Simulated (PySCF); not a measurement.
# 1-fluorobutane: core binding energies at several levels of theory

Aim: compute the core binding energies of 1-fluorobutane (`CCCCF`) at several levels, and see how far they spread and what each costs.

The runs use PySCF 2.14.0, with density-fitted response routines of our own; the level of theory stands in each step. All values are computed, except where a source is named. Atoms are numbered from 0 throughout.

### 1 The molecule as given

14 atoms, charge 0, multiplicity 1; geometry from: GFN2-xTB. The atoms were then displaced at random by about 0.01 Å, so the start is not that level's minimum.

Bonds of the start (Å): C0–C1 1.49, C1–C2 1.52, C2–C3 1.57, C3–F4 1.36, C0–H5 1.08, C0–H6 1.11, C0–H7 1.08, C1–H8 1.12, C1–H9 1.09, C2–H10 1.08, C2–H11 1.09, C3–H12 1.06, C3–H13 1.09.

### 2 Relaxing the molecule at PBE0-D3(BJ)/def2-SVP

What the job is given:

```
{"job": {"xc": "PBE0", "basis": "def2-SVP", "d3": "d3bj", "grid": 1, "shake": 0.01, "kind": "geom"}, "charge": 0, "multiplicity": 1}
C     -1.926890    -0.067440    -0.087880
C     -0.554030    -0.223290     0.482260
C      0.510620     0.179040    -0.529320
C      1.965080     0.015950     0.044220
F      2.135570     0.879810     1.080160
H     -2.082510    -0.659890    -0.977100
H     -2.106830     0.992470    -0.376010
H     -2.683910    -0.317160     0.636190
H     -0.443150     0.400000     1.400500
H     -0.405040    -1.264880     0.783630
H      0.444990    -0.435510    -1.411270
H      0.398200     1.226700    -0.800400
H      2.670970     0.249380    -0.709840
H      2.069780    -0.990280     0.457110
```

On the command line:

```
$ OMP_NUM_THREADS=1 python probes_run.py task.json out
```

This one command runs all jobs of the session in turn.

What it wrote:

```text
step   0  E = -257.20551475  max force = 0.055217
step   1  E = -257.21201945  max force = 0.007967
step   2  E = -257.21222840  max force = 0.001413
step   3  E = -257.21224069  max force = 0.000412
optimisation converged
```

Run time: 14 s. Hardware: 1 thread of Arm Neoverse V2, shared host; peak memory 0.47 GiB.

Relaxation path:

```tsv
step	energy from step 0 (eV)	largest force component (eV/Å)
0	0.0000	2.8394
1	-0.1770	0.4097
2	-0.1827	0.0727
3	-0.1830	0.0212
```

Distances of close pairs at the start and the end, largest changes first:

```tsv
bond	before (Å)	after (Å)	change (Å)
C2–C3	1.572	1.510	-0.062
C3–H12	1.059	1.103	+0.044
C2–H10	1.077	1.104	+0.027
C0–C1	1.495	1.520	+0.025
C0–H7	1.077	1.100	+0.023
C0–H5	1.080	1.102	+0.022
C3–F4	1.360	1.376	+0.017
C2–H11	1.088	1.104	+0.016
```

The final coordinates are the input of the step that follows.

```tsv
at the end point	value
point group (found at 0.08 Å tolerance)	C1
rotational constants (GHz, main isotopes)	12.557, 2.356, 2.175
dipole moment (D)	1.66
```

### 3 Core-electron binding energies: SCAN, X2C

What the job is given:

```
{"job": {"kind": "xps"}, "charge": 0, "multiplicity": 1}
C     -1.893524    -0.056993    -0.130145
C     -0.485673    -0.235088     0.413267
C      0.597659     0.144746    -0.586454
C      1.996425     0.049521    -0.025652
F      2.151647     0.922986     1.026439
H     -2.062118    -0.679206    -1.024021
H     -2.079229     0.989980    -0.419812
H     -2.653406    -0.334319     0.615769
H     -0.350677     0.376117     1.320585
H     -0.335156    -1.283028     0.728722
H      0.538676    -0.499882    -1.481170
H      0.434020     1.177930    -0.939845
H      2.749828     0.295428    -0.793297
H      2.204554    -0.970754     0.345123
```

Level: delta-SCF UKS SCAN, pcX-2 on the ionised atom, pcseg-1 elsewhere, spin-free X2C.

What it wrote:

```text
ground state, core basis on atom 0 (C), 146 functions
  cycle   1  E = -257.61377179  |g| = 5.67e-01
  cycle   2  E = -257.54241160  |g| = 8.27e-01
  cycle   3  E = -257.68580954  |g| = 8.28e-02
  cycle   4  E = -257.68679682  |g| = 4.23e-02
  cycle   5  E = -257.68716272  |g| = 7.72e-03
  cycle   6  E = -257.68717154  |g| = 2.74e-03
  cycle   7  E = -257.68717496  |g| = 6.17e-04
  cycle   8  E = -257.68717368  |g| = 1.13e-04
  E(ground) = -257.69181259 Eh
hole in C 1s of atom 0
  cycle   1  E = -246.45137126  |g| = 1.50e+00
  cycle   2  E = -245.93583563  |g| = 1.72e+00
  cycle   3  E = -246.97151148  |g| = 3.00e-01
  cycle   4  E = -247.00354126  |g| = 7.99e-02
  cycle   5  E = -247.00578115  |g| = 3.82e-02
  cycle   6  E = -247.00639164  |g| = 1.25e-02
  cycle   7  E = -247.00643383  |g| = 6.97e-03
  cycle   8  E = -247.00645220  |g| = 1.19e-03
  cycle   9  E = -247.00645350  |g| = 6.86e-04
  cycle  10  E = -247.00645483  |g| = 3.22e-04
  E(ion) = -247.01037132 Eh   <S^2> = 0.7676   hole on atom = 1.000   binding energy = 290.657 eV
ground state, core basis on atom 1 (C), 146 functions
  cycle   1  E = -257.68806869  |g| = 5.87e-02
  cycle   2  E = -257.68802485  |g| = 2.38e-02
  cycle   3  E = -257.68807077  |g| = 1.95e-02
  cycle   4  E = -257.68816351  |g| = 1.02e-03
  cycle   5  E = -257.68816502  |g| = 3.16e-04
  E(ground) = -257.69288848 Eh
hole in C 1s of atom 1
  cycle   1  E = -246.44513307  |g| = 1.51e+00
  cycle   2  E = -245.77319520  |g| = 1.84e+00
  cycle   3  E = -246.96543135  |g| = 3.26e-01
  cycle   4  E = -247.00546990  |g| = 7.91e-02
  cycle   5  E = -247.00727838  |g| = 3.78e-02
  cycle   6  E = -247.00777623  |g| = 1.22e-02
  cycle   7  E = -247.00781636  |g| = 6.89e-03
  cycle   8  E = -247.00783838  |g| = 1.41e-03
  cycle   9  E = -247.00784072  |g| = 6.68e-04
  cycle  10  E = -247.00784130  |g| = 2.34e-04
  E(ion) = -247.01163245 Eh   <S^2> = 0.7689   hole on atom = 1.000   binding energy = 290.652 eV
ground state, core basis on atom 2 (C), 146 functions
  cycle   1  E = -257.68834478  |g| = 5.84e-02
  cycle   2  E = -257.68830909  |g| = 2.22e-02
  cycle   3  E = -257.68834082  |g| = 1.90e-02
  cycle   4  E = -257.68842684  |g| = 7.71e-04
  cycle   5  E = -257.68842734  |g| = 3.05e-04
  E(ground) = -257.69318445 Eh
hole in C 1s of atom 2
  cycle   1  E = -246.44083924  |g| = 1.51e+00
  cycle   2  E = -245.72720536  |g| = 1.87e+00
  cycle   3  E = -246.94919824  |g| = 3.74e-01
  cycle   4  E = -246.98462350  |g| = 2.34e-01
  cycle   5  E = -247.00129981  |g| = 5.35e-02
  cycle   6  E = -247.00219598  |g| = 1.22e-02
  cycle   7  E = -247.00226064  |g| = 5.87e-03
  cycle   8  E = -247.00228185  |g| = 1.46e-03
  cycle   9  E = -247.00228346  |g| = 8.32e-04
  cycle  10  E = -247.00228365  |g| = 3.88e-04
  E(ion) = -247.00587685 Eh   <S^2> = 0.7685   hole on atom = 1.000   binding energy = 290.816 eV
ground state, core basis on atom 3 (C), 146 functions
  cycle   1  E = -257.69170970  |g| = 5.79e-02
  cycle   2  E = -257.69169067  |g| = 1.95e-02
  cycle   3  E = -257.69168834  |g| = 2.02e-02
  cycle   4  E = -257.69177651  |g| = 3.05e-03
  cycle   5  E = -257.69177798  |g| = 5.27e-04
  cycle   6  E = -257.69177714  |g| = 4.86e-05
  E(ground) = -257.69587966 Eh
hole in C 1s of atom 3
  cycle   1  E = -246.37678032  |g| = 1.50e+00
  cycle   2  E = -243.24355937  |g| = 2.56e+00
  cycle   3  E = -246.60355145  |g| = 8.57e-01
  cycle   4  E = -246.84965496  |g| = 4.48e-01
  cycle   5  E = -246.91740755  |g| = 1.38e-01
  cycle   6  E = -246.92228674  |g| = 5.94e-02
  cycle   7  E = -246.92403339  |g| = 9.29e-03
  cycle   8  E = -246.92408403  |g| = 3.15e-03
  cycle   9  E = -246.92409119  |g| = 1.78e-03
  cycle  10  E = -246.92409298  |g| = 8.39e-04
  cycle  11  E = -246.92409382  |g| = 2.31e-04
  E(ion) = -246.92857267 Eh   <S^2> = 0.7716   hole on atom = 1.000   binding energy = 292.993 eV
ground state, core basis on atom 4 (F), 146 functions
  cycle   1  E = -257.73319090  |g| = 1.16e-01
  cycle   2  E = -257.73300801  |g| = 4.67e-02
  cycle   3  E = -257.73288559  |g| = 5.64e-02
  cycle   4  E = -257.73331535  |g| = 4.23e-03
  cycle   5  E = -257.73331957  |g| = 2.59e-04
  E(ground) = -257.73992552 Eh
hole in F 1s of atom 4
  cycle   1  E = -231.40009880  |g| = 2.58e+00
  cycle   2  E = -231.25266102  |g| = 2.18e+00
  cycle   3  E = -232.23561965  |g| = 3.74e-01
  cycle   4  E = -232.26621653  |g| = 1.97e-01
  cycle   5  E = -232.28566625  |g| = 3.60e-02
  cycle   6  E = -232.28622683  |g| = 1.01e-02
  cycle   7  E = -232.28627436  |g| = 3.28e-03
  cycle   8  E = -232.28627963  |g| = 8.85e-04
  cycle   9  E = -232.28627961  |g| = 2.52e-04
  E(ion) = -232.29871359 Eh   <S^2> = 0.7569   hole on atom = 1.000   binding energy = 692.291 eV
```

Wall time 26 s (1 thread of Arm Neoverse V2, shared host); peak memory 0.56 GiB.

Binding energies by hole, beside the orbital energy of the ground state; the difference holds orbital relaxation and, for a density functional, its self-interaction error:

```tsv
hole	stands for	environment	ΔSCF (eV)	−ε (eV)	⟨S²⟩
C1s on C0	C0	methyl carbon	290.66	273.4	0.768
C1s on C1	C1	sp3 CH2	290.65	273.6	0.769
C1s on C2	C2	sp3 CH2	290.82	273.7	0.769
C1s on C3	C3	sp3 CH2 bonded to F	292.99	275.5	0.772
F1s on F4	F4	fluorine on an sp3 carbon	692.29	666.2	0.757
```

### 4 X-ray photoelectron lines: B3LYP, X2C

The job, as its differences from that of step 3:

```diff
@@ -1,2 +1,2 @@
-{"job": {"kind": "xps"}, "charge": 0, "multiplicity": 1}
+{"job": {"kind": "xps", "xc": "B3LYP"}, "charge": 0, "multiplicity": 1}
 C     -1.893524    -0.056993    -0.130145
```

Level: delta-SCF UKS B3LYP, pcX-2 on the ionised atom, pcseg-1 elsewhere, spin-free X2C.

What it wrote:

```text
ground state, core basis on atom 0 (C), 146 functions
  cycle   1  E = -257.74778301  |g| = 5.16e-01
  cycle   2  E = -257.70636059  |g| = 7.14e-01
  cycle   3  E = -257.80434664  |g| = 5.85e-02
  cycle   4  E = -257.80482483  |g| = 3.11e-02
  cycle   5  E = -257.80503078  |g| = 4.45e-03
  cycle   6  E = -257.80503553  |g| = 1.57e-03
  cycle   7  E = -257.80503404  |g| = 1.91e-04
  E(ground) = -257.80470906 Eh
hole in C 1s of atom 0
  cycle   1  E = -246.57220920  |g| = 1.51e+00
  cycle   2  E = -246.16851023  |g| = 1.65e+00
  cycle   3  E = -247.09489305  |g| = 2.47e-01
  cycle   4  E = -247.11784128  |g| = 5.54e-02
  cycle   5  E = -247.11910971  |g| = 2.19e-02
  cycle   6  E = -247.11932408  |g| = 5.91e-03
  cycle   7  E = -247.11933701  |g| = 2.18e-03
  cycle   8  E = -247.11934032  |g| = 6.54e-04
  cycle   9  E = -247.11934096  |g| = 3.08e-04
  E(ion) = -247.11903843 Eh   <S^2> = 0.7598   hole on atom = 1.000   binding energy = 290.772 eV
ground state, core basis on atom 1 (C), 146 functions
  cycle   1  E = -257.80554339  |g| = 4.22e-02
  cycle   2  E = -257.80552679  |g| = 1.61e-02
  cycle   3  E = -257.80554169  |g| = 1.37e-02
  cycle   4  E = -257.80558693  |g| = 5.70e-04
  cycle   5  E = -257.80558605  |g| = 2.04e-04
  E(ground) = -257.80529163 Eh
hole in C 1s of atom 1
  cycle   1  E = -246.56656617  |g| = 1.52e+00
  cycle   2  E = -246.04275050  |g| = 1.75e+00
  cycle   3  E = -247.09256624  |g| = 2.64e-01
  cycle   4  E = -247.11962241  |g| = 5.19e-02
  cycle   5  E = -247.12066840  |g| = 1.82e-02
  cycle   6  E = -247.12082905  |g| = 2.63e-03
  cycle   7  E = -247.12083427  |g| = 1.42e-03
  cycle   8  E = -247.12083645  |g| = 9.61e-04
  cycle   9  E = -247.12083676  |g| = 1.88e-04
  E(ion) = -247.12059770 Eh   <S^2> = 0.7600   hole on atom = 1.000   binding energy = 290.745 eV
ground state, core basis on atom 2 (C), 146 functions
  cycle   1  E = -257.80585413  |g| = 4.26e-02
  cycle   2  E = -257.80583406  |g| = 1.74e-02
  cycle   3  E = -257.80585538  |g| = 1.42e-02
  cycle   4  E = -257.80590074  |g| = 1.55e-03
  cycle   5  E = -257.80590220  |g| = 2.01e-04
  E(ground) = -257.80552836 Eh
hole in C 1s of atom 2
  cycle   1  E = -246.56206499  |g| = 1.52e+00
  cycle   2  E = -246.01684382  |g| = 1.77e+00
  cycle   3  E = -247.08202559  |g| = 2.93e-01
  cycle   4  E = -247.10831512  |g| = 1.47e-01
  cycle   5  E = -247.11498278  |g| = 3.08e-02
  cycle   6  E = -247.11531169  |g| = 6.83e-03
  cycle   7  E = -247.11533538  |g| = 1.91e-03
  cycle   8  E = -247.11533879  |g| = 7.11e-04
  cycle   9  E = -247.11533876  |g| = 3.40e-04
  E(ion) = -247.11498947 Eh   <S^2> = 0.7598   hole on atom = 1.000   binding energy = 290.904 eV
ground state, core basis on atom 3 (C), 146 functions
  cycle   1  E = -257.80869381  |g| = 4.57e-02
  cycle   2  E = -257.80863289  |g| = 2.92e-02
  cycle   3  E = -257.80873778  |g| = 1.75e-02
  cycle   4  E = -257.80879013  |g| = 2.93e-03
  cycle   5  E = -257.80879126  |g| = 2.31e-04
  E(ground) = -257.80844933 Eh
hole in C 1s of atom 3
  cycle   1  E = -246.49669013  |g| = 1.51e+00
  cycle   2  E = -244.19919373  |g| = 2.47e+00
  cycle   3  E = -246.87001946  |g| = 6.15e-01
  cycle   4  E = -246.99249940  |g| = 3.60e-01
  cycle   5  E = -247.03518592  |g| = 8.85e-02
  cycle   6  E = -247.03740243  |g| = 3.46e-02
  cycle   7  E = -247.03794002  |g| = 4.83e-03
  cycle   8  E = -247.03795740  |g| = 1.60e-03
  cycle   9  E = -247.03795959  |g| = 9.29e-04
  cycle  10  E = -247.03796084  |g| = 3.80e-04
  E(ion) = -247.03762538 Eh   <S^2> = 0.7611   hole on atom = 1.000   binding energy = 293.089 eV
ground state, core basis on atom 4 (F), 146 functions
  cycle   1  E = -257.85660633  |g| = 8.25e-02
  cycle   2  E = -257.85641864  |g| = 4.82e-02
  cycle   3  E = -257.85653700  |g| = 3.86e-02
  cycle   4  E = -257.85674449  |g| = 7.31e-04
  cycle   5  E = -257.85674478  |g| = 2.51e-04
  E(ground) = -257.85632069 Eh
hole in F 1s of atom 4
  cycle   1  E = -231.53385925  |g| = 2.60e+00
  cycle   2  E = -231.53013488  |g| = 2.12e+00
  cycle   3  E = -232.40405452  |g| = 2.84e-01
  cycle   4  E = -232.42030016  |g| = 1.15e-01
  cycle   5  E = -232.42671986  |g| = 1.96e-02
  cycle   6  E = -232.42688573  |g| = 4.26e-03
  cycle   7  E = -232.42689468  |g| = 1.37e-03
  cycle   8  E = -232.42689516  |g| = 3.56e-04
  E(ion) = -232.42646425 Eh   <S^2> = 0.7547   hole on atom = 1.000   binding energy = 691.982 eV
```

Wall time 26 s (1 thread of Arm Neoverse V2, shared host); peak memory 0.56 GiB.

Binding energies by hole, beside the orbital energy of the ground state; the difference holds orbital relaxation and, for a density functional, its self-interaction error:

```tsv
hole	stands for	environment	ΔSCF (eV)	−ε (eV)	⟨S²⟩
C1s on C0	C0	methyl carbon	290.77	276.8	0.760
C1s on C1	C1	sp3 CH2	290.75	276.9	0.760
C1s on C2	C2	sp3 CH2	290.90	277.0	0.760
C1s on C3	C3	sp3 CH2 bonded to F	293.09	278.9	0.761
F1s on F4	F4	fluorine on an sp3 carbon	691.98	671.6	0.755
```

### 5 X-ray photoelectron lines: PBE0, X2C

The job, as its differences from that of step 4:

```diff
@@ -1,2 +1,2 @@
-{"job": {"kind": "xps", "xc": "B3LYP"}, "charge": 0, "multiplicity": 1}
+{"job": {"kind": "xps", "xc": "PBE0"}, "charge": 0, "multiplicity": 1}
 C     -1.893524    -0.056993    -0.130145
```

Level: delta-SCF UKS PBE0, pcX-2 on the ionised atom, pcseg-1 elsewhere, spin-free X2C.

What it wrote:

```text
ground state, core basis on atom 0 (C), 146 functions
  cycle   1  E = -257.45600221  |g| = 4.68e-01
  cycle   2  E = -257.43294456  |g| = 6.07e-01
  cycle   3  E = -257.50193383  |g| = 4.96e-02
  cycle   4  E = -257.50227463  |g| = 2.57e-02
  cycle   5  E = -257.50242013  |g| = 3.62e-03
  cycle   6  E = -257.50242195  |g| = 1.15e-03
  cycle   7  E = -257.50242264  |g| = 1.70e-04
  E(ground) = -257.50210925 Eh
hole in C 1s of atom 0
  cycle   1  E = -246.29168948  |g| = 1.51e+00
  cycle   2  E = -246.01183315  |g| = 1.53e+00
  cycle   3  E = -246.81554410  |g| = 2.35e-01
  cycle   4  E = -246.83676388  |g| = 4.91e-02
  cycle   5  E = -246.83777534  |g| = 1.87e-02
  cycle   6  E = -246.83793324  |g| = 5.23e-03
  cycle   7  E = -246.83794576  |g| = 2.22e-03
  cycle   8  E = -246.83794937  |g| = 6.99e-04
  cycle   9  E = -246.83794998  |g| = 2.77e-04
  E(ion) = -246.83765524 Eh   <S^2> = 0.7628   hole on atom = 1.000   binding energy = 290.195 eV
ground state, core basis on atom 1 (C), 146 functions
  cycle   1  E = -257.50356576  |g| = 5.82e-02
  cycle   2  E = -257.50356006  |g| = 1.45e-02
  cycle   3  E = -257.50356177  |g| = 1.41e-02
  cycle   4  E = -257.50360962  |g| = 5.80e-04
  cycle   5  E = -257.50360868  |g| = 1.72e-04
  E(ground) = -257.50331622 Eh
hole in C 1s of atom 1
  cycle   1  E = -246.28557352  |g| = 1.52e+00
  cycle   2  E = -245.89577433  |g| = 1.63e+00
  cycle   3  E = -246.81212467  |g| = 2.54e-01
  cycle   4  E = -246.83761067  |g| = 4.47e-02
  cycle   5  E = -246.83841548  |g| = 1.49e-02
  cycle   6  E = -246.83852943  |g| = 2.65e-03
  cycle   7  E = -246.83853798  |g| = 1.16e-03
  cycle   8  E = -246.83853936  |g| = 7.90e-04
  cycle   9  E = -246.83853978  |g| = 2.39e-04
  E(ion) = -246.83829311 Eh   <S^2> = 0.7632   hole on atom = 1.000   binding energy = 290.210 eV
ground state, core basis on atom 2 (C), 146 functions
  cycle   1  E = -257.50396294  |g| = 5.90e-02
  cycle   2  E = -257.50395031  |g| = 1.77e-02
  cycle   3  E = -257.50396213  |g| = 1.63e-02
  cycle   4  E = -257.50402364  |g| = 1.36e-03
  cycle   5  E = -257.50402325  |g| = 1.70e-04
  E(ground) = -257.50363488 Eh
hole in C 1s of atom 2
  cycle   1  E = -246.28138855  |g| = 1.52e+00
  cycle   2  E = -245.87533190  |g| = 1.65e+00
  cycle   3  E = -246.80276628  |g| = 2.79e-01
  cycle   4  E = -246.82831765  |g| = 1.24e-01
  cycle   5  E = -246.83305956  |g| = 2.70e-02
  cycle   6  E = -246.83332127  |g| = 5.79e-03
  cycle   7  E = -246.83333935  |g| = 1.99e-03
  cycle   8  E = -246.83334354  |g| = 7.52e-04
  cycle   9  E = -246.83334412  |g| = 3.01e-04
  E(ion) = -246.83297472 Eh   <S^2> = 0.7630   hole on atom = 1.000   binding energy = 290.363 eV
ground state, core basis on atom 3 (C), 146 functions
  cycle   1  E = -257.50670505  |g| = 6.07e-02
  cycle   2  E = -257.50667832  |g| = 2.50e-02
  cycle   3  E = -257.50672380  |g| = 2.05e-02
  cycle   4  E = -257.50680089  |g| = 2.43e-03
  cycle   5  E = -257.50680219  |g| = 2.20e-04
  E(ground) = -257.50645654 Eh
hole in C 1s of atom 3
  cycle   1  E = -246.21716702  |g| = 1.51e+00
  cycle   2  E = -244.99309398  |g| = 2.02e+00
  cycle   3  E = -246.65956402  |g| = 4.53e-01
  cycle   4  E = -246.74065701  |g| = 2.01e-01
  cycle   5  E = -246.75532339  |g| = 6.64e-02
  cycle   6  E = -246.75682603  |g| = 2.25e-02
  cycle   7  E = -246.75703696  |g| = 5.79e-03
  cycle   8  E = -246.75707236  |g| = 2.27e-03
  cycle   9  E = -246.75707940  |g| = 1.07e-03
  cycle  10  E = -246.75708044  |g| = 3.96e-04
  E(ion) = -246.75674082 Eh   <S^2> = 0.7649   hole on atom = 1.000   binding energy = 292.515 eV
ground state, core basis on atom 4 (F), 146 functions
  cycle   1  E = -257.55432945  |g| = 1.10e-01
  cycle   2  E = -257.55417845  |g| = 4.57e-02
  cycle   3  E = -257.55418492  |g| = 4.60e-02
  cycle   4  E = -257.55448405  |g| = 1.06e-03
  cycle   5  E = -257.55448430  |g| = 3.25e-04
  E(ground) = -257.55411017 Eh
hole in F 1s of atom 4
  cycle   1  E = -231.25037954  |g| = 2.59e+00
  cycle   2  E = -231.34582208  |g| = 2.01e+00
  cycle   3  E = -232.12859938  |g| = 2.56e-01
  cycle   4  E = -232.14237723  |g| = 9.19e-02
  cycle   5  E = -232.14643973  |g| = 1.64e-02
  cycle   6  E = -232.14655780  |g| = 3.36e-03
  cycle   7  E = -232.14656264  |g| = 1.16e-03
  cycle   8  E = -232.14656394  |g| = 3.76e-04
  E(ion) = -232.14616911 Eh   <S^2> = 0.7554   hole on atom = 1.000   binding energy = 691.385 eV
```

Wall time 26 s (1 thread of Arm Neoverse V2, shared host); peak memory 0.56 GiB.

The holes in one table. −ε is the ground-state orbital energy:

```tsv
hole	stands for	environment	ΔSCF (eV)	−ε (eV)	⟨S²⟩
C1s on C0	C0	methyl carbon	290.19	278.1	0.763
C1s on C1	C1	sp3 CH2	290.21	278.3	0.763
C1s on C2	C2	sp3 CH2	290.36	278.4	0.763
C1s on C3	C3	sp3 CH2 bonded to F	292.51	280.2	0.765
F1s on F4	F4	fluorine on an sp3 carbon	691.39	674.0	0.755
```

(Continued in part 2 of 3.)
